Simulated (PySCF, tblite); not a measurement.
# C₈H₁₉B: Lewis adducts, part 2 of 4

tblite 0.8.0 and PySCF 2.14.0. Atoms count from 0. Earlier steps stand in the parts before.

## 9. Single point (C8H20B−): wB97X-D3(BJ)/ma-def2-SVP

Geometry: PBE0-D3(BJ)/ma-def2-SVP.

The job: settings as JSON, then the geometry in Å.

```
{"job": {"kind": "sp", "xc": "wB97X", "basis": "ma-def2-SVP", "d3": "d3bj", "grid": 2}, "charge": -1, "multiplicity": 1}
B      2.552726     0.287076     1.412973
C      2.047628    -0.337801    -0.031586
C      2.071052    -1.864741    -0.001406
C      0.689084     0.178233    -0.561317
C      0.795457     1.625574    -1.033939
C     -0.426696     0.012875     0.473933
C     -1.843906     0.416480     0.056414
C     -2.333938    -0.336929    -1.176501
C     -2.812430     0.226600     1.220517
H      2.463298     1.535655     1.448409
H      3.751969    -0.023478     1.594104
H      2.790133    -0.030632    -0.798684
H      1.405641    -2.263377     0.784739
H      3.083719    -2.226811     0.241939
H      1.764779    -2.328478    -0.963859
H      0.421031    -0.436866    -1.449466
H     -0.133657     1.990583    -1.505677
H      1.043424     2.280908    -0.184209
H      1.607490     1.729840    -1.772715
H     -0.133216     0.584980     1.369724
H     -0.454058    -1.042873     0.801115
H     -1.838504     1.494545    -0.190425
H     -3.372300    -0.063694    -1.432352
H     -1.704139    -0.132127    -2.055324
H     -2.306455    -1.426716    -1.000856
H     -2.477815     0.785089     2.109119
H     -2.874260    -0.837642     1.507258
H     -3.832277     0.564765     0.967397
H      1.883529    -0.186270     2.361757
```

The program printed:

```text
coarse grid: 22176 points
cycle   1  E = -341.6506940048  dE =  8.568e-01  |g| = 4.325e-01  |ddm| = 8.410e+00
cycle   2  E = -341.7030866571  dE = -5.239e-02  |g| = 2.705e-01  |ddm| = 6.525e+00
cycle   3  E = -341.7239378590  dE = -2.085e-02  |g| = 5.026e-02  |ddm| = 1.244e+00
cycle   4  E = -341.7246468166  dE = -7.090e-04  |g| = 1.905e-02  |ddm| = 3.287e-01
cycle   5  E = -341.7247485838  dE = -1.018e-04  |g| = 2.700e-03  |ddm| = 1.418e-01
cycle   6  E = -341.7247509936  dE = -2.410e-06  |g| = 9.301e-04  |ddm| = 2.692e-02
final grid: 208312 points
cycle   7  E = -341.7665648092  dE = -4.214e-05  |g| = 3.410e-03  |ddm| = 1.889e-01
cycle   8  E = -341.7665669786  dE = -2.169e-06  |g| = 2.302e-03  |ddm| = 3.824e-02
cycle   9  E = -341.7665683801  dE = -1.401e-06  |g| = 2.459e-04  |ddm| = 6.605e-03
cycle  10  E = -341.7665684045  dE = -2.439e-08  |g| = 1.002e-04  |ddm| = 6.192e-03
cycle  11  E = -341.7665684075  dE = -3.033e-09  |g| = 2.081e-05  |ddm| = 7.784e-04
converged SCF energy = -341.7665684075
```

Run time: 34 s. Hardware: 1 thread of Intel Xeon Platinum 8488C, shared host; peak memory 1.3 GiB.

## 10. Optimising the geometry with GFN2-xTB

This step treats C8H19BF−, `CC(C)C[C@@H](C)[C@H](C)[BH2-]F`.

The job: settings as JSON, then the geometry in Å.

```
{"job": {"kind": "relax", "xc": "GFN2-xTB", "basis": "xTB"}, "charge": -1, "multiplicity": 1}
B      2.675900     0.341300     1.206300
C      2.011600    -0.361200    -0.033300
C      2.099800    -1.905200     0.014000
C      0.688000     0.197100    -0.577900
C      0.807200     1.621100    -1.025000
C     -0.433300     0.012400     0.474000
C     -1.838000     0.421300     0.050500
C     -2.300900    -0.327500    -1.173000
C     -2.796900     0.205200     1.222400
H      2.386400     1.492400     1.495400
H      3.525300    -0.209100     1.838100
H      2.817600    -0.034900    -0.720000
H      1.382600    -2.316500     0.776000
H      3.098200    -2.257400     0.256700
H      1.797400    -2.311200    -0.964800
H      0.425500    -0.434400    -1.415400
H     -0.105900     1.966800    -1.538800
H      0.995200     2.303100    -0.202200
H      1.636300     1.743400    -1.746100
H     -0.135200     0.604100     1.387100
H     -0.460300    -1.028300     0.814700
H     -1.837600     1.499300    -0.177600
H     -3.340300    -0.056800    -1.406400
H     -1.709100    -0.129000    -2.066800
H     -2.276300    -1.418200    -1.010200
H     -2.504200     0.766200     2.125700
H     -2.867000    -0.845900     1.499200
H     -3.824400     0.550500     0.970300
F      1.743600     0.039700     2.324500
```

The program printed:

```text
step      E/eV     max force
  0    -897.83612    4.593
  1    -898.53294    3.167
  2    -899.17486    1.087
  3    -899.31813    0.652
  4    -899.35738    0.463
  5    -899.37668    0.401
  6    -899.39226    0.265
  7    -899.40161    0.239
  8    -899.40596    0.162
  9    -899.40833    0.120
 10    -899.41048    0.117
 11    -899.41310    0.162
 12    -899.41583    0.156
 13    -899.41779    0.089
 14    -899.41895    0.060
 15    -899.41983    0.073
 16    -899.42067    0.084
 17    -899.42149    0.064
 18    -899.42223    0.073
 19    -899.42286    0.063
 20    -899.42345    0.068
 21    -899.42405    0.069
 22    -899.42458    0.050
 23    -899.42507    0.057
 24    -899.42560    0.076
 25    -899.42626    0.081
 26    -899.42701    0.078
 27    -899.42772    0.058
 28    -899.42824    0.046
 29    -899.42864    0.057
 30    -899.42899    0.047
 31    -899.42928    0.038
 32    -899.42954    0.036
 33    -899.42979    0.036
 34    -899.43012    0.049
 35    -899.43053    0.050
 36    -899.43099    0.037
 37    -899.43141    0.035
 38    -899.43176    0.044
 39    -899.43205    0.046
 40    -899.43229    0.034
 41    -899.43249    0.029
 42    -899.43267    0.030
 43    -899.43284    0.033
 44    -899.43299    0.021
 45    -899.43309    0.020
 46    -899.43315    0.015
 47    -899.43320    0.019
 48    -899.43327    0.019
 49    -899.43334    0.015
 50    -899.43341    0.018
 51    -899.43348    0.018
 52    -899.43353    0.019
 53    -899.43357    0.014
 54    -899.43361    0.010
 55    -899.43365    0.011
 56    -899.43367    0.012
 57    -899.43370    0.011
 58    -899.43372    0.009
```

The steps of the relaxation: (not every step is listed)

```tsv
step	energy from step 0 (eV)	largest force (eV/Å)
0	0.0000	4.5926
1	-0.6968	3.1666
2	-1.3387	1.0871
3	-1.4820	0.6522
4	-1.5213	0.4628
5	-1.5406	0.4012
6	-1.5561	0.2652
7	-1.5655	0.2385
8	-1.5698	0.1616
12	-1.5797	0.1557
16	-1.5845	0.0845
20	-1.5873	0.0684
24	-1.5895	0.0758
28	-1.5921	0.0460
32	-1.5934	0.0356
36	-1.5949	0.0367
40	-1.5962	0.0343
44	-1.5969	0.0214
48	-1.5971	0.0192
52	-1.5974	0.0186
53	-1.5974	0.0136
54	-1.5975	0.0105
55	-1.5975	0.0108
56	-1.5975	0.0122
57	-1.5976	0.0110
58	-1.5976	0.0086
```

Distances of close pairs at the start and the end, largest changes first:

```tsv
bond	before (Å)	after (Å)	change (Å)
B0–C1	1.572	1.667	+0.095
B0–F28	1.487	1.447	-0.039
C5–H19	1.128	1.089	-0.039
C2–H12	1.124	1.088	-0.037
C3–C4	1.497	1.528	+0.031
B0–H10	1.193	1.223	+0.030
C3–H15	1.081	1.105	+0.024
C8–H27	1.113	1.091	-0.022
```

The final coordinates are the input of the step that follows.

## 11. Infrared spectrum with GFN2-xTB

The job: settings as JSON, then the geometry in Å.

```
{"job": {"kind": "ir", "xc": "GFN2-xTB", "basis": "xTB"}, "charge": -1, "multiplicity": 1}
B      2.533322     0.298799     1.436547
C      2.035380    -0.330984    -0.024038
C      2.045744    -1.859243     0.032447
C      0.686866     0.171045    -0.581255
C      0.814451     1.624674    -1.034497
C     -0.424671     0.009018     0.458758
C     -1.835280     0.433572     0.033478
C     -2.331343    -0.351890    -1.180136
C     -2.799281     0.231013     1.203396
H      2.385450     1.510809     1.493421
H      3.708238     0.010454     1.616432
H      2.792706    -0.040976    -0.769483
H      1.417764    -2.213138     0.846877
H      3.058397    -2.210560     0.224802
H      1.692982    -2.315940    -0.902030
H      0.433306    -0.436565    -1.468536
H     -0.098915     1.987124    -1.508668
H      1.045007     2.248882    -0.176386
H      1.629152     1.723602    -1.751213
H     -0.130426     0.580872     1.337458
H     -0.462900    -1.039894     0.757975
H     -1.834362     1.499732    -0.219596
H     -3.365923    -0.094086    -1.412764
H     -1.722363    -0.137096    -2.054514
H     -2.278299    -1.421001    -0.980892
H     -2.454295     0.780675     2.075877
H     -2.852125    -0.823859     1.467753
H     -3.803775     0.574106     0.950612
F      1.776461    -0.280994     2.525683
```

The program printed:

```text
mode    cm-1     km/mol
  1      28.9      1.41
  2      61.7      2.81
  3      84.6      0.37
  4      86.4      3.08
  5     143.6      2.22
  6     181.5      1.74
  7     197.4      2.44
  8     207.2      0.15
  9     226.4      3.13
 10     230.6      0.29
 11     247.8      5.06
 12     269.1      4.67
 13     328.9      0.10
 14     364.7      0.59
 15     386.2      0.17
 16     442.3      1.13
 17     452.2      0.56
 18     486.9      0.72
 19     585.6      4.34
 20     705.2     12.36
 21     791.4     77.00
 22     843.6     40.68
 23     860.2     17.56
 24     873.5     26.22
 25     898.2      6.02
 26     943.1      1.74
 27     951.9      2.58
 28     984.0      0.95
 29     993.5     14.20
 30     999.2     19.15
 31    1006.6     18.33
 32    1025.1      1.49
 33    1052.0      6.31
 34    1094.6      0.43
 35    1104.9     51.62
 36    1142.3     35.75
 37    1153.3    224.30
 38    1175.3      5.54
 39    1184.7      7.69
 40    1196.6      0.93
 41    1226.0     11.90
 42    1252.8    166.18
 43    1261.9     53.08
 44    1298.5      1.29
 45    1327.5      9.02
 46    1329.7      1.82
 47    1338.4     10.02
 48    1363.9      2.12
 49    1382.0     12.28
 50    1396.1      1.80
 51    1401.7      3.70
 52    1403.8      3.72
 53    1414.0      0.11
 54    1488.3      2.41
 55    1503.1      0.99
 56    1504.2      0.60
 57    1506.7      3.51
 58    1511.0      0.74
 59    1512.5      2.82
 60    1517.0      0.75
 61    1518.0      1.81
 62    1529.4      3.48
 63    2108.4    615.43
 64    2200.5    398.23
 65    2788.3    140.37
 66    2850.4    171.88
 67    2872.8    195.90
 68    2921.4     47.93
 69    2973.2    103.51
 70    2979.4      1.16
 71    2982.7     42.43
 72    2987.3    207.61
 73    3002.9     45.46
 74    3004.7    111.87
 75    3014.0      0.49
 76    3020.5     88.84
 77    3024.0     68.73
 78    3026.5     10.88
 79    3037.2     38.70
 80    3039.1     42.08
 81    3050.7     27.97
ZPE 669.082  H(298)-E 706.834  G(298)-E 568.927 kJ/mol  S 462.54 J/(mol K)
```

The strongest bands and the atoms that carry them (share of the mass-weighted mode):

```tsv
cm⁻¹	km/mol	atoms
1153	224.3	H9 21 %, H10 20 %, B0 14 %, C6 11 %
1253	166.2	H9 41 %, H10 40 %
2108	615.4	H9 47 %, H10 44 %
2200	398.2	H10 50 %, H9 47 %
2788	140.4	H15 93 %
2850	171.9	H11 89 %
2873	195.9	H14 89 %
2987	207.6	H27 38 %, H22 30 %, H20 22 %
```

## 12. Geometry optimisation at PBE0-D3(BJ)/ma-def2-SVP

This step treats C8H19BF−, `CC(C)C[C@@H](C)[C@H](C)[BH2-]F`.

Settings changed since step 11:

```diff
@@ -1,2 +1,2 @@
-{"job": {"kind": "ir", "xc": "GFN2-xTB", "basis": "xTB"}, "charge": -1, "multiplicity": 1}
+{"job": {"xc": "PBE0", "basis": "ma-def2-SVP", "d3": "d3bj", "grid": 1, "kind": "geom"}, "charge": -1, "multiplicity": 1}
 B      2.533322     0.298799     1.436547
```

The program printed:

```text
step   0  E = -440.26728146  max force = 0.014812
step   1  E = -440.27100332  max force = 0.002450
step   2  E = -440.27107313  max force = 0.000204
step   3  E = -440.27107212  max force = 0.000385
optimisation converged
```

Wall time 2.6 min (1 thread of Intel Xeon Platinum 8488C, shared host); peak memory 1.6 GiB.

The steps of the relaxation:

```tsv
step	energy from step 0 (eV)	largest force component (eV/Å)
0	0.0000	0.7617
1	-0.1013	0.1260
2	-0.1032	0.0105
3	-0.1031	0.0198
```

Close pairs (by a distance rule), those that changed most:

```tsv
bond	before (Å)	after (Å)	change (Å)
B0–H10	1.223	1.256	+0.032
B0–H9	1.222	1.254	+0.032
B0–F28	1.447	1.467	+0.019
B0–C1	1.667	1.649	-0.018
C4–H17	1.086	1.101	+0.015
C7–H24	1.089	1.104	+0.015
C2–H12	1.088	1.103	+0.015
C8–H26	1.089	1.104	+0.015
```

The end geometry stands in the next job.

```tsv
at the end point	value
point group (found at 0.08 Å tolerance)	C1
rotational constants (GHz, main isotopes)	1.682, 0.739, 0.663
```

## 13. Single point (C₈H₁₉BF−): wB97X-D3(BJ)/ma-def2-SVP

Geometry: PBE0-D3(BJ)/ma-def2-SVP.

The job: settings as JSON, then the geometry in Å.

```
{"job": {"kind": "sp", "xc": "wB97X", "basis": "ma-def2-SVP", "d3": "d3bj", "grid": 2}, "charge": -1, "multiplicity": 1}
B      2.572401     0.347143     1.388449
C      2.046343    -0.320500    -0.024796
C      2.089024    -1.845585     0.053433
C      0.681514     0.169964    -0.559072
C      0.766724     1.612645    -1.050976
C     -0.433740    -0.003092     0.477643
C     -1.851556     0.397042     0.058065
C     -2.334752    -0.352094    -1.180369
C     -2.821806     0.195733     1.219021
H      2.437903     1.594013     1.393297
H      3.788994     0.070465     1.529039
H      2.793090    -0.014279    -0.786988
H      1.457245    -2.224563     0.873998
H      3.113745    -2.191508     0.268195
H      1.752295    -2.336741    -0.883519
H      0.423530    -0.459745    -1.439632
H     -0.164948     1.953375    -1.534659
H      0.994798     2.285920    -0.209953
H      1.582412     1.721591    -1.784924
H     -0.146520     0.561484     1.379675
H     -0.457939    -1.059494     0.800112
H     -1.851041     1.476408    -0.182226
H     -3.372038    -0.078859    -1.440014
H     -1.701399    -0.143401    -2.055754
H     -2.307295    -1.442401    -1.008852
H     -2.491035     0.749815     2.111537
H     -2.879722    -0.870116     1.499693
H     -3.842167     0.531409     0.964999
F      1.828259    -0.209352     2.523432
```

The program printed:

```text
coarse grid: 22640 points
cycle   1  E = -440.8535597498  dE =  9.470e-01  |g| = 6.074e-01  |ddm| = 8.828e+00
cycle   2  E = -440.8879653081  dE = -3.441e-02  |g| = 6.180e-01  |ddm| = 5.766e+00
cycle   3  E = -440.9503292666  dE = -6.236e-02  |g| = 6.244e-02  |ddm| = 2.202e+00
cycle   4  E = -440.9511710484  dE = -8.418e-04  |g| = 3.187e-02  |ddm| = 4.348e-01
cycle   5  E = -440.9514319155  dE = -2.609e-04  |g| = 4.755e-03  |ddm| = 1.256e-01
cycle   6  E = -440.9514386258  dE = -6.710e-06  |g| = 1.624e-03  |ddm| = 4.007e-02
final grid: 214544 points
cycle   7  E = -441.0073378519  dE = -5.306e-05  |g| = 5.432e-03  |ddm| = 1.983e-01
cycle   8  E = -441.0073396312  dE = -1.779e-06  |g| = 5.102e-03  |ddm| = 3.316e-02
cycle   9  E = -441.0073441006  dE = -4.469e-06  |g| = 4.878e-04  |ddm| = 1.453e-02
cycle  10  E = -441.0073441498  dE = -4.927e-08  |g| = 2.633e-04  |ddm| = 5.533e-03
cycle  11  E = -441.0073441677  dE = -1.790e-08  |g| = 3.584e-05  |ddm| = 2.330e-03
cycle  12  E = -441.0073441683  dE = -5.725e-10  |g| = 1.459e-05  |ddm| = 6.006e-04
converged SCF energy = -441.0073441683
```

It took 38 s on 1 thread of Intel Xeon Platinum 8488C, shared host; peak memory 1.5 GiB.

## 14. Optimising the geometry with GFN2-xTB

This step treats C8H19BBr−, `CC(C)C[C@@H](C)[C@H](C)[BH2-]Br`.

The job: settings as JSON, then the geometry in Å.

```
{"job": {"kind": "relax", "xc": "GFN2-xTB", "basis": "xTB"}, "charge": -1, "multiplicity": 1}
B      2.675900     0.341300     1.206300
C      2.011600    -0.361200    -0.033300
C      2.099800    -1.905200     0.014000
C      0.688000     0.197100    -0.577900
C      0.807200     1.621100    -1.025000
C     -0.433300     0.012400     0.474000
C     -1.838000     0.421300     0.050500
C     -2.300900    -0.327500    -1.173000
C     -2.796900     0.205200     1.222400
H      2.386400     1.492400     1.495400
H      3.525300    -0.209100     1.838100
H      2.817600    -0.034900    -0.720000
H      1.382600    -2.316500     0.776000
H      3.098200    -2.257400     0.256700
H      1.797400    -2.311200    -0.964800
H      0.425500    -0.434400    -1.415400
H     -0.105900     1.966800    -1.538800
H      0.995200     2.303100    -0.202200
H      1.636300     1.743400    -1.746100
H     -0.135200     0.604100     1.387100
H     -0.460300    -1.028300     0.814700
H     -1.837600     1.499300    -0.177600
H     -3.340300    -0.056800    -1.406400
H     -1.709100    -0.129000    -2.066800
H     -2.276300    -1.418200    -1.010200
H     -2.504200     0.766200     2.125700
H     -2.867000    -0.845900     1.499200
H     -3.824400     0.550500     0.970300
Br     2.291400     0.531300     3.306700
```

The program printed:

```text
step      E/eV     max force
  0    -879.24636    6.782
  1    -880.44278    4.268
  2    -881.52172    1.399
  3    -881.76944    0.817
  4    -881.84154    0.925
  5    -881.89047    1.038
  6    -881.98566    1.190
  7    -882.08234    1.189
  8    -882.17436    0.940
  9    -882.23936    0.869
 10    -882.29374    0.767
 11    -882.34348    0.552
 12    -882.37817    0.451
 13    -882.39525    0.422
 14    -882.40877    0.343
 15    -882.42128    0.266
 16    -882.43173    0.287
 17    -882.44000    0.340
 18    -882.44695    0.326
 19    -882.45325    0.233
 20    -882.45813    0.161
 21    -882.46134    0.138
 22    -882.46386    0.159
 23    -882.46669    0.165
 24    -882.47042    0.155
 25    -882.47470    0.159
 26    -882.47848    0.139
 27    -882.48133    0.130
 28    -882.48400    0.129
 29    -882.48702    0.124
 30    -882.48992    0.130
 31    -882.49225    0.137
 32    -882.49410    0.118
 33    -882.49576    0.091
 34    -882.49732    0.098
 35    -882.49853    0.082
 36    -882.49943    0.070
 37    -882.50028    0.068
 38    -882.50119    0.075
 39    -882.50222    0.080
 40    -882.50347    0.088
 41    -882.50503    0.114
 42    -882.50669    0.106
 43    -882.50802    0.064
 44    -882.50879    0.046
 45    -882.50932    0.055
 46    -882.50983    0.056
 47    -882.51027    0.040
 48    -882.51064    0.035
 49    -882.51096    0.046
 50    -882.51129    0.050
 51    -882.51160    0.043
 52    -882.51185    0.033
 53    -882.51206    0.029
 54    -882.51227    0.039
 55    -882.51250    0.048
 56    -882.51271    0.044
 57    -882.51290    0.025
 58    -882.51304    0.025
 59    -882.51316    0.021
 60    -882.51325    0.025
 61    -882.51334    0.022
 62    -882.51345    0.025
 63    -882.51359    0.033
 64    -882.51377    0.035
 65    -882.51396    0.035
 66    -882.51417    0.028
 67    -882.51438    0.037
 68    -882.51461    0.035
 69    -882.51483    0.042
 70    -882.51506    0.035
 71    -882.51530    0.035
 72    -882.51556    0.043
 73    -882.51583    0.035
 74    -882.51610    0.038
 75    -882.51642    0.035
 76    -882.51676    0.040
 77    -882.51714    0.053
 78    -882.51756    0.063
 79    -882.51804    0.061
 80    -882.51862    0.051
 81    -882.51925    0.048
 82    -882.51972    0.032
 83    -882.52000    0.033
 84    -882.52025    0.030
 85    -882.52052    0.027
 86    -882.52076    0.030
 87    -882.52095    0.027
 88    -882.52111    0.023
 89    -882.52130    0.024
 90    -882.52151    0.029
 91    -882.52170    0.029
 92    -882.52188    0.026
 93    -882.52209    0.033
 94    -882.52232    0.038
 95    -882.52255    0.031
 96    -882.52273    0.026
 97    -882.52289    0.024
 98    -882.52305    0.024
 99    -882.52322    0.029
100    -882.52337    0.022
101    -882.52349    0.020
102    -882.52363    0.026
103    -882.52382    0.032
104    -882.52404    0.034
105    -882.52427    0.031
106    -882.52447    0.031
107    -882.52468    0.034
108    -882.52489    0.043
109    -882.52503    0.029
110    -882.52509    0.018
111    -882.52514    0.014
112    -882.52520    0.025
113    -882.52527    0.027
114    -882.52534    0.016
115    -882.52540    0.018
116    -882.52548    0.021
117    -882.52557    0.031
118    -882.52567    0.026
119    -882.52574    0.017
120    -882.52580    0.014
121    -882.52585    0.023
122    -882.52590    0.023
123    -882.52593    0.013
124    -882.52596    0.008
```

The steps of the relaxation: (not every step is listed)

```tsv
step	energy from step 0 (eV)	largest force (eV/Å)
0	0.0000	6.7824
1	-1.1964	4.2684
2	-2.2754	1.3994
3	-2.5231	0.8167
4	-2.5952	0.9253
5	-2.6441	1.0379
6	-2.7393	1.1897
7	-2.8360	1.1895
8	-2.9280	0.9403
19	-3.2069	0.2330
30	-3.2436	0.1300
41	-3.2587	0.1139
52	-3.2655	0.0334
63	-3.2672	0.0326
74	-3.2697	0.0381
85	-3.2742	0.0269
96	-3.2764	0.0259
107	-3.2783	0.0336
118	-3.2793	0.0265
119	-3.2794	0.0166
120	-3.2794	0.0143
121	-3.2795	0.0233
122	-3.2795	0.0229
123	-3.2796	0.0127
124	-3.2796	0.0084
```

Close pairs (by a distance rule), those that changed most:

```tsv
bond	before (Å)	after (Å)	change (Å)
B0–Br28	2.144	2.044	-0.099
B0–C1	1.572	1.651	+0.079
C5–H19	1.128	1.091	-0.037
C2–H12	1.124	1.089	-0.035
C3–C4	1.497	1.529	+0.032
C8–H27	1.113	1.091	-0.022
C3–H15	1.081	1.102	+0.021
C6–C7	1.507	1.528	+0.020
```

The end geometry stands in the next job.

(Part 2 of 4 ends here.)
